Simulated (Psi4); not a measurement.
Interaction energy of CH4 ··· C2H4 (SMILES C and C=C). Monomers: optimised at B3LYP-D3(BJ) (def2-TZVP), held rigid. Orientation: a random orientation, not optimised. The monomers approach along the line of their centres of mass (distance R); nothing else relaxes.

Geometry at R = 4.40 Å (first 5 atoms: monomer A):
```
11

C      0.0000     0.0000     0.0000
H     -0.1138     0.8959    -0.6088
H      0.0493    -0.8748    -0.6470
H      0.9166     0.0718     0.5838
H     -0.8521    -0.0930     0.6720
C     -4.3475    -0.8841    -1.8880
C     -3.8975    -0.8643    -0.6424
H     -3.8276    -0.3736    -2.6897
H     -5.2544    -1.4115    -2.1579
H     -2.9906    -0.3369    -0.3725
H     -4.4173    -1.3748     0.1593
```

Methods: PBE/def2-TZVP, counterpoise-corrected (Psi4); PBE-D3(BJ)/def2-TZVP, counterpoise-corrected (Psi4); PBE0-D3(BJ)/def2-TZVP, counterpoise-corrected (Psi4); SAPT0/jun-cc-pVDZ, frozen core (Psi4).

Interaction energies in kJ/mol; the last columns give the difference from SAPT0:

```
R / Å  PBE/def2-TZVP  PBE-D3(BJ)/def2-TZVP  PBE0-D3(BJ)/def2-TZVP  SAPT0/jun-cc-pVDZ  PBE/def2-TZVP − SAPT0/jun-cc-pVDZ  PBE-D3(BJ)/def2-TZVP − SAPT0/jun-cc-pVDZ  PBE0-D3(BJ)/def2-TZVP − SAPT0/jun-cc-pVDZ
-----  -------------  --------------------  ---------------------  -----------------  ---------------------------------  ----------------------------------------  -----------------------------------------
3.77            9.71                  5.99                   6.63               9.77                              -0.06                                     -3.78                                      -3.14
4.03            2.73                 -0.27                   0.24               2.71                               0.02                                     -2.98                                      -2.47
4.21            0.69                 -1.86                  -1.42               0.64                               0.05                                     -2.50                                      -2.06
4.40           -0.29                 -2.42                  -2.03              -0.35                               0.06                                     -2.07                                      -1.68
4.61           -0.68                 -2.40                  -2.08              -0.73                               0.05                                     -1.67                                      -1.35
4.83           -0.74                 -2.10                  -1.85              -0.78                               0.04                                     -1.32                                      -1.07
5.10           -0.62                 -1.63                  -1.45              -0.67                               0.04                                     -0.96                                      -0.78
5.44           -0.41                 -1.10                  -0.99              -0.48                               0.07                                     -0.61                                      -0.51
5.92           -0.19                 -0.59                  -0.55              -0.29                               0.10                                     -0.30                                      -0.26
6.59           -0.05                 -0.25                  -0.25              -0.15                               0.09                                     -0.11                                      -0.10
7.62           -0.01                 -0.08                  -0.09              -0.06                               0.05                                     -0.03                                      -0.03
8.88            0.00                 -0.03                  -0.03              -0.02                               0.02                                     -0.01                                      -0.01
```

PBE/def2-TZVP is furthest from SAPT0/jun-cc-pVDZ at 5.92 (0.10 kJ/mol, above); its mean absolute difference over the points is 0.05 kJ/mol.

PBE-D3(BJ)/def2-TZVP is furthest from SAPT0/jun-cc-pVDZ at 3.77 (-3.78 kJ/mol, below); its mean absolute difference over the points is 1.36 kJ/mol.

PBE0-D3(BJ)/def2-TZVP is furthest from SAPT0/jun-cc-pVDZ at 3.77 (-3.14 kJ/mol, below); its mean absolute difference over the points is 1.12 kJ/mol.
